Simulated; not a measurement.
A nudged elastic band was laid between two geometries of C2H7B + H2 (12 atoms, charge 0, multiplicity 1).

Level of theory: RKS B3LYP-D4/6-31G*.

```yaml
movable_images: 5
climbing_image: yes
spring: 5.0 eV/Å²
optimiser: quadratic models (default)
start_path: through a guess of the saddle point
force_threshold: 0.05 eV/Å
iteration_limit: 60
end_points: relaxed
```

Initial state:

```xyz
12
Properties=species:S:1:pos:R:3
B 0.107 0.334 0.243
C 0.124 0.420 1.809
H -0.732 -0.074 2.284
H 1.052 0.079 2.281
H 0.015 1.491 2.059
C 1.397 0.163 -0.634
H 1.390 -0.873 -1.013
H 1.387 0.794 -1.531
H 2.344 0.305 -0.101
H -0.953 0.421 -0.320
H -0.563 -2.962 0.322
H -0.445 -2.669 0.994
```

Final state:

```xyz
12
Properties=species:S:1:pos:R:3
B -0.126 -0.424 -0.735
C 0.005 -0.220 2.459
H -0.490 -0.220 3.435
H 1.087 -0.306 2.595
H -0.226 0.713 1.938
C 1.382 -0.039 -0.856
H 2.073 -0.759 -0.403
H 1.596 -0.057 -1.942
H 1.628 0.973 -0.516
H -0.984 0.412 -0.772
H -0.465 -1.572 -0.689
H -0.357 -1.073 1.877
```

(1) What changes between the two ends?

(2) Give the energies along the band, and the barrier.

(3) What is the geometry of the highest image?

(4) What are the harmonic wavenumbers there?

The band took 13 iterations and roughly 70 core-seconds.

Results:

(1) Bonds broken: B1–C2, H11–H12. Bonds formed: B1–H11, C2–H12. C2H7B + H2 becomes CH4 + CH5B.

(2) It converged. The highest image is number 3 of 0 to 6, 1.02 eV above the first end and 1.29 eV above the last; the last end lies 0.27 eV below the first. A vibrational analysis at the climbing image gives one clearly imaginary mode, 1150i cm⁻¹: a first-order saddle point. The orbitals stay closed-shell, which can raise the energy where a bond breaks towards radicals; this wasn't checked here.

```
image  path coordinate (Å)  energy (eV)  B1–C2 (Å)  H11–H12 (Å)  B1–H11 (Å)
    0                 0.00         0.00       1.57         0.74        3.36
    1                 1.34         0.02       1.57         0.74        3.01
    2                 2.68         0.08       1.58         0.74        2.37
    3                 4.02         1.02       1.78         1.07        1.29
    4                 4.84         0.00       2.39         1.74        1.20
    5                 5.66        -0.25       2.94         2.26        1.20
    6                 6.49        -0.27       3.20         2.62        1.20
```

(3) 
```xyz
12
Properties=species:S:1:pos:R:3
B -0.086 -0.225 0.107
C 0.106 -0.156 1.875
H -0.790 -0.275 2.492
H 0.926 -0.746 2.298
H 0.399 0.896 1.915
C 1.332 -0.021 -0.598
H 2.092 -0.735 -0.256
H 1.261 -0.118 -1.688
H 1.722 0.985 -0.392
H -1.055 0.432 -0.137
H -0.491 -1.429 -0.123
H -0.291 -1.181 0.900
```

(4) 1150i, 178, 212, 288, 592, 670, 748, 859, 904, 1002, 1018, 1081, 1138, 1179, 1252, 1346, 1386, 1504, 1514, 1523, 1529, 2176, 2442, 2641, 3029, 3060, 3085, 3102, 3139, 3151 cm⁻¹.

Time of the run: 66 s on 1 thread of AMD EPYC 9R45 96-Core Processor (Zen 5), with other jobs on the host, peak memory 0.14 GiB.
